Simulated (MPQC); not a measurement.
# FH2P (SMILES FP), run twice

Wanted: a single-point energy of FH2P, G96 exchange only/pc-0.

Program for the calculation: MPQC 2.3.1.

## 1. The system as given

FH2P has 4 atoms, charge 0, and is taken as a singlet. As SMILES, `FP`. Geometry: a GFN2-xTB relaxation, a rough one for these elements and not checked as a minimum.

Bond lengths: F1–P2 1.632 Å, P2–H3 1.406 Å, P2–H4 1.406 Å. Angles: F1–P2–H3 93.5°, F1–P2–H4 93.5°, H3–P2–H4 91.6°.

## 2. First attempt

Input file input.in:

```
molecule<Molecule>: (
    symmetry = auto
    unit = angstrom
    { atoms geometry } = {
        F  [ 1.160540 0.668850 -0.222660 ]
        P  [ -0.072030 -0.369080 -0.479670 ]
        H  [ -1.053910 0.574260 -0.129560 ]
        H  [ -0.034600 -0.874030 0.831900 ]
    }
)
basis<GaussianBasisSet>: (
    name = "pc-0"
    molecule = $:molecule
)
mpqc: (
    checkpoint = no
    savestate = no
    restart = no
    do_energy = yes
    do_gradient = no
    optimize = no
    mole<CLKS>: (
        molecule = $:molecule
        basis = $:basis
        total_charge = 1
        memory = 1000000000
        print_evals = yes
        print_npa = yes
        maxiter = 97
        functional<StdDenFunctional>: ( name = "HFG96" )
        integrator<RadialAngularIntegrator>: ( grid = medium )
        guess_wavefunction<CLHF>: (
            molecule = $:molecule
            total_charge = 1
            memory = 1000000000
            value_accuracy = 1e-3
            basis<GaussianBasisSet>: (
                name = "STO-2G"
                molecule = $:molecule
            )
        )
    )
)
```

On the command line:

```console
$ mpqc input.in > input.out
```

Standard output:

```text
MPQC: Massively Parallel Quantum Chemistry
                                   Version 2.3.1

  Using IntegralV3 by default for molecular integrals evaluation

  Molecule: setting point group to c1

      CLSCF::init: Warning, there's a leftover electron.
        total_charge = 1
        total nuclear charge = 26
        ndocc_ = 12

      CLSCF::init: total charge = 2

      docc = [ 12 ]
      nbasis = 16

  CLSCF::init: Warning, there's a leftover electron.
    total_charge = 1
    total nuclear charge = 26
    ndocc_ = 12

  CLSCF::init: total charge = 2

  docc = [ 12 ]
  nbasis = 26

  Molecular formula H2FP

  MPQC options:
    matrixkit     = <ReplSCMatrixKit>
    restart       = no
    checkpoint    = no
    savestate     = no
    do_energy     = yes
    do_gradient   = no
    optimize      = no
    write_pdb     = no
    print_mole    = yes
    print_timings = yes

[... 23 lines left out ...]
      iter     3 energy = -422.6345114938 delta = 1.18946e-01
[... 4 lines left out ...]
      iter     8 energy = -422.7613546933 delta = 2.57485e-03
[... 19 lines left out ...]
  iter     2 energy = -439.8072545957 delta = 5.94561e-02
[... 4 lines left out ...]
  Integrated electron density error = 0.000010259220
[... 1 line left out ...]
  Integrated electron density error = -0.000038788586
[... 1 line left out ...]
  Integrated electron density error = -0.000039705019
  iter     7 energy = -439.8116570089 delta = 3.03660e-03
  Integrated electron density error = -0.000039448140
[... 1 line left out ...]
  Integrated electron density error = -0.000039399075
[... 1 line left out ...]
  Integrated electron density error = -0.000039420743
[... 1 line left out ...]
  Integrated electron density error = -0.000039420970
[... 13 lines left out ...]
Value of the MolecularEnergy: -439.8118248151
[... 35 lines left out ...]
    SCF Parameters:
      maxiter = 97
      density_reset_frequency = 10
      level_shift = 0.000000

    CLSCF Parameters:
      charge = 2
      ndocc = 12
      docc = [ 12 ]

    Functional:
      Standard Density Functional: HFG96
      Sum of Functionals:
        +0.0000000000000000 Hartree-Fock Exchange
        +1.0000000000000000
          Object of type G96XFunctional
    Integrator:
      RadialAngularIntegrator:
        Pruned medium grid employed
                            CPU Wall
mpqc:                      1.78 1.96
  NAO:                     0.00 0.00
  calc:                    1.76 1.94
[... 5 lines of this table left out ...]
        accum:             0.00 0.00
        init pmax:         0.00 0.00
        integrate:         1.37 1.44
        local data:        0.00 0.00
        setup:             0.00 0.00
        sum:               0.00 0.00
        symm:              0.00 0.00
[... 6 lines of this table left out ...]
          ao_gmat:         0.01 0.01
          init pmax:       0.00 0.00
          local data:      0.00 0.00
          setup:           0.00 0.00
          sum:             0.00 0.00
          symm:            0.00 0.00
  input:                   0.02 0.02
```

Run time: 2.6 s. Hardware: 1 thread of Intel Xeon at 2.50GHz (Skylake/Cascade Lake), shared host.

## 3. What went wrong

It ran to the end. The result can't be trusted all the same.

What is wrong: charge and multiplicity as typed don't fit the electron count or the species meant. To mend it: charge 0 in place of 1.

## 4. Try two

Input file run.in:

```
% FH2P
molecule<Molecule>: (
  symmetry = auto
  unit = angstrom
  { atoms geometry } = {
    F  [ 1.160540       0.668850      -0.222660 ]
    P  [ -0.072030      -0.369080      -0.479670 ]
    H  [ -1.053910       0.574260      -0.129560 ]
    H  [ -0.034600      -0.874030       0.831900 ]
  }
)
basis<GaussianBasisSet>: (
  name = "pc-0"
  molecule = $:molecule
)
mpqc: (
  checkpoint = no
  savestate = no
  restart = no
  do_energy = yes
  do_gradient = no
  optimize = no
  mole<CLKS>: (
    molecule = $:molecule
    basis = $:basis
    total_charge = 0
    memory = 1000000000
    print_evals = yes
    print_npa = yes
    maxiter = 60
    functional<StdDenFunctional>: ( name = "HFG96" )
    integrator<RadialAngularIntegrator>: ( grid = medium )
    guess_wavefunction<CLHF>: (
      molecule = $:molecule
      total_charge = 0
      memory = 1000000000
      value_accuracy = 1e-3
      basis<GaussianBasisSet>: (
        name = "STO-2G"
        molecule = $:molecule
      )
    )
  )
)
```

On the command line:

```console
$ mpqc -o run.out run.in
```

Standard output, cut to the lines that bear on the results:

```text
MPQC: Massively Parallel Quantum Chemistry
[...]
      CLSCF::init: total charge = 0
[...]
      nbasis = 16
[...]
      iter     4 energy = -423.7481603249 delta = 8.88426e-03
[...]
  Integrated electron density error = -0.000065227599
  iter     5 energy = -440.8658393518 delta = 9.68312e-03
  Integrated electron density error = -0.000028604472
[... 1 line left out ...]
  Integrated electron density error = -0.000028601418
  iter     7 energy = -440.8662218635 delta = 3.88950e-04
  Integrated electron density error = -0.000028604463
[... 1 line left out ...]
  Integrated electron density error = -0.000028604566
  iter     9 energy = -440.8662227407 delta = 8.54013e-06
  Integrated electron density error = -0.000028604464
[... 13 lines left out ...]
Value of the MolecularEnergy: -440.8662227408
[...]
```

Run time: 2.4 s. Hardware: 1 thread of Intel Xeon at 2.50GHz (Skylake/Cascade Lake), shared host.

## 5. Results

At G96 exchange only/pc-0:

```
     quantity          value
 total energy  -440.86622 Eh
  HOMO energy       -5.10 eV
  LUMO energy        0.51 eV
HOMO–LUMO gap        5.61 eV
```
